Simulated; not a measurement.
A run for the program: R-CCSD(T)/cc-pVTZ on C3H6 (SMILES C=CC), a point of a torsion scan.

Input:
```yaml
crystal:
  periodic: [false, false, false]
  atoms:
    - {symbol: C, position_ang: [0.74268177, 0.28358015, 1.66081021]}
    - {symbol: C, position_ang: [0.25744348, -0.19500788, 0.53109628]}
    - {symbol: C, position_ang: [-1.13574867, 0.03161867, 0.04557667]}
    - {symbol: H, position_ang: [0.15233450, 0.91066348, 2.30926381]}
    - {symbol: H, position_ang: [1.74993182, 0.08111980, 1.98273573]}
    - {symbol: H, position_ang: [0.87094553, -0.82674172, -0.09889302]}
    - {symbol: H, position_ang: [-1.61353493, 0.84006461, 0.59372584]}
    - {symbol: H, position_ang: [-1.13257702, 0.28085064, -1.01472628]}
    - {symbol: H, position_ang: [-1.72641161, -0.87649482, 0.16908124]}
basis:
  gaussian:
    orbitals: cc-pVTZ
magnetization: {spin_polarized: false}
correlation: {method: ccsd_t, electrons: outside_noble_gas}
scf: {lower_state_search: off}
```

Output:

```
WARN dft: RAYON_NUM_THREADS=1 ignored (pool sized by the plan → 1); use --threads N
Functional definition: HF
these checks for a lower state are left out or cut short: stability, starts, cluster_reference, orbital_swaps, neighbouring_geometries, increment
integrals: 0.55 GiB planned
973 factors; integrals over basis functions are off by at most 9.7e-4 eV
mean field: 0.36 GiB planned
mean field evaluation 1: about -3184.4870 eV, gradient 2.9e1 eV
mean field evaluation 2: about -3184.4882 eV, gradient 2.9e1 eV
mean field evaluation 4: about -3186.8675 eV, gradient 2.7e0 eV
mean field evaluation 8: about -3186.8951 eV, gradient 1.0e-4 eV
mean field -3186.89505843 eV, -117.1162332422 hartree, gradient 2.4e-6 eV, S^2 0.000000; 0 other end points of the search recorded, 0 dependent functions left out
3 core orbitals not correlated
reference -3186.89505843 eV, -117.1162332422 hartree; 9, 9 occupied and 162, 162 virtual orbitals, 973 factors
second order -13.84539845 eV of doubles, -0.00000000 eV of singles
coupled cluster: 1.55 GiB planned
cycle   1  -14.35160960 eV  change   -5.1e-1 eV  update   7.4e-2
cycle   2  -14.71381019 eV  change   -3.6e-1 eV  update   2.3e-2
cycle   3  -14.77367761 eV  change   -6.0e-2 eV  update   9.6e-3
cycle   4  -14.77207328 eV  change    1.6e-3 eV  update   2.6e-3
cycle   5  -14.77268535 eV  change   -6.1e-4 eV  update   7.8e-4
cycle   6  -14.77271771 eV  change   -3.2e-5 eV  update   2.1e-4
cycle   7  -14.77269873 eV  change    1.9e-5 eV  update   5.5e-5
cycle   8  -14.77271101 eV  change   -1.2e-5 eV  update   2.3e-5
cycle   9  -14.77271045 eV  change    5.5e-7 eV  update   6.7e-6
perturbative correction -0.60638012 eV, -0.0222840584 hartree
Total energy: -3202.27414900 eV, -117.6814043965 hartree
Checks for a lower state left out: stability, starts, cluster_reference, orbital_swaps, neighbouring_geometries, increment
```

The run converged.

Cost: roughly 24 core-seconds.
